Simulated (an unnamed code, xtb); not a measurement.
# Two conformers of C4H11N

We compare X, `CC[C@H](C)N`, a singlet, with Y, `CC[C@H](C)N`, a singlet. Both are isolated molecules in the gas phase, relaxed with PBE0-D3(BJ)/def2-SVP.

X (Å):

```xyz
16

C    -1.5817    2.6776   -0.1177
C    -1.5404    1.1658    0.0298
C    -1.8167    0.6420    1.4380
C    -0.7882    1.1279    2.4580
N    -1.9357   -0.8073    1.3728
H    -1.4490    2.9764   -1.1684
H    -2.5483    3.0849    0.2212
H    -0.7908    3.1751    0.4645
H    -2.2804    0.6978   -0.6388
H    -0.5534    0.7864   -0.2967
H    -2.8079    1.0287    1.7427
H     0.2249    0.7956    2.1730
H    -0.7693    2.2252    2.5487
H    -1.0069    0.7188    3.4573
H    -1.0386   -1.2091    1.0986
H    -2.1367   -1.1848    2.2973
```

Y (Å):

```tsv
atom	x (Å)	y (Å)	z (Å)
C	-1.2837	1.1617	-2.0542
C	-1.6733	2.3483	-1.1862
C	-1.9003	2.0202	0.2932
C	-0.6595	1.4578	0.9705
N	-2.9854	1.0582	0.4145
H	-2.0045	0.3411	-1.9265
H	-0.2875	0.7731	-1.7924
H	-1.2568	1.4407	-3.1183
H	-0.9096	3.1419	-1.2536
H	-2.6033	2.7984	-1.5788
H	-2.1328	2.9874	0.7926
H	-0.8334	1.3139	2.0491
H	0.1975	2.1393	0.8597
H	-0.3901	0.4799	0.5445
H	-3.1460	0.8252	1.3924
H	-3.8548	1.4595	0.0675
```

Energies in hartree; the thermal terms are from PBE0-D3(BJ)/def2-SVP harmonic frequencies (ideal gas, rigid rotor, one conformer each, 298.15 K, 1 atm) and include the zero-point energy:

```
                              X           Y
E, CCSD(T)/def2-SVP  −213.018851  −213.019346
    E, MP2/def2-SVP  −212.927948  −212.928550
  E, MP2/def2-TZVPP  −213.334216  −213.334408
  zero-point energy     0.149728     0.149910
       H(298 K) − E     0.157487     0.157621
       G(298 K) − E     0.120091     0.120421
```

**Question.** Correct the CCSD(T) difference for the basis set by the MP2 change, then work out ΔE, ΔE₀, ΔH and ΔG for X → Y in kcal/mol (1 Eh = 627.51 kcal/mol) and the equilibrium ratio [Y]/[X].

**Answer.** 1. Differences Y − X: CCSD(T) −0.000495, MP2 in the small set −0.000602, MP2 in the large set −0.000192 Eh.
2. ΔE = −0.000495 + (−0.000192 − (−0.000602)) = −0.000085 Eh = −0.05 kcal/mol.
3. ΔE₀ = ΔE + ΔZPE = −0.000085 + (+0.000182) Eh = +0.06 kcal/mol.
4. ΔH = ΔE + (+0.000134) Eh = +0.03 kcal/mol.
5. ΔG = ΔE + (+0.000330) Eh = +0.15 kcal/mol, so ΔS = (ΔH − ΔG)/T = −1.7 J/(mol K).
6. kT = 0.9442 mEh, so K = [Y]/[X] = exp(−ΔG/kT) = exp(−0.26) ≈ 0.77.

The two are too close for this level to say which is favoured. An error of 1 kcal/mol in ΔG would change K by a factor of 5.4. Mirror images and further conformers aren't counted.

Other levels gave ΔE = −0.1 (PBE0-D3(BJ)/def2-SVP); −0.2 (HF/def2-SVP); −0.4 (MP2/def2-SVP); −0.3 (CCSD(T)/def2-SVP) kcal/mol. The correlated steps freeze 5 core orbitals. Programs: unnamed code.
